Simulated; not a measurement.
We consider 1T (CdI2-type) CdI2, described by r²SCAN (PAW).

Settings: plane-wave cutoff 560 eV, 12×12×6 k mesh (along the axes of the cell as run), Fermi–Dirac smearing 0.01 eV, scalar-relativistic PAW data made under PBE.

The cell is scaled about its equilibrium volume:

Shape and atoms are relaxed at each volume.

```json
[
 {"V (Å³/atom)": "36.657", "P (GPa)": "0.50", "direct gap at Γ (eV)": "3.203", "smallest gap on the k mesh (eV)": "2.823", "c (Å)": "6.987"},
 {"V (Å³/atom)": "37.421", "P (GPa)": "0.22", "direct gap at Γ (eV)": "3.176", "smallest gap on the k mesh (eV)": "2.832", "c (Å)": "7.087"},
 {"V (Å³/atom)": "38.185", "P (GPa)": "0.01", "direct gap at Γ (eV)": "3.157", "smallest gap on the k mesh (eV)": "2.843", "c (Å)": "7.193"},
 {"V (Å³/atom)": "38.948", "P (GPa)": "-0.14", "direct gap at Γ (eV)": "3.147", "smallest gap on the k mesh (eV)": "2.853", "c (Å)": "7.309"},
 {"V (Å³/atom)": "39.712", "P (GPa)": "-0.24", "direct gap at Γ (eV)": "3.144", "smallest gap on the k mesh (eV)": "2.862", "c (Å)": "7.433"}
]
```

The fundamental gap (2.84 eV at the equilibrium volume, with added k points) lies elsewhere than Γ–Γ.

Note: for a layered or molecular solid the relaxed cell lies over 5 % above the published volume, where the minimum can be shallow; the cell comes from a level without a dispersion term, which matters for the spacing of layers, chains or molecules; the bulk modulus comes from volumes at which shape and atoms were relaxed.

Spin–orbit coupling is not included; with these elements it can move the gap by several tenths of an eV or more.
